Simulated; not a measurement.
Gas-phase reaction in SMILES: CS (CH4S) [methanethiol] -> CS (CH4S) as doublet, charge +1 + e-

Wanted: adiabatic ionisation energy (0 K, with zero-point energies), in eV. Conventions: dispersion terms only where a functional's name holds one; no spin-orbit coupling; non-relativistic; six Cartesian d functions in 6-31G* and its kin unless marked 5d; open shells spin-unrestricted. Ab initio and DFT rows: single points at B3LYP-D3(BJ) geometries, with unscaled harmonic terms from B3LYP/6-31G* at its own minima.

```tsv
species	coefficient	E at B3LYP/6-31G*, Eh	E at wB97X-V/def2-TZVPD, Eh	zero-point energy, kcal/mol
CS (CH4S)	-1	-438.69821	-438.65488	29.10
CS (CH4S) as doublet, charge +1	+1	-438.35491	-438.31017	28.32
```

Measured values: CCCBDB table in ASE; they hold spin-orbit and core effects.  Value to compare with, the measured value: 9.44 eV. 1 Eh = 27.2114 eV and 1 eV = 23.0605 kcal/mol.

Problem. Compute it at each level from the table, and compare with the measured value.

Solution. 
- B3LYP/6-31G*: the sum of coefficient times E is 0.34330 Eh, or 9.342 eV; the zero-point energies add -0.034. Result: 9.31 eV. Its error against the measured value is -0.13 eV.
- wB97X-V/def2-TZVPD: the sum of coefficient times E is 0.34471 Eh, or 9.380 eV; the zero-point energies add -0.034. Result: 9.35 eV. Its error against the measured value is -0.09 eV.
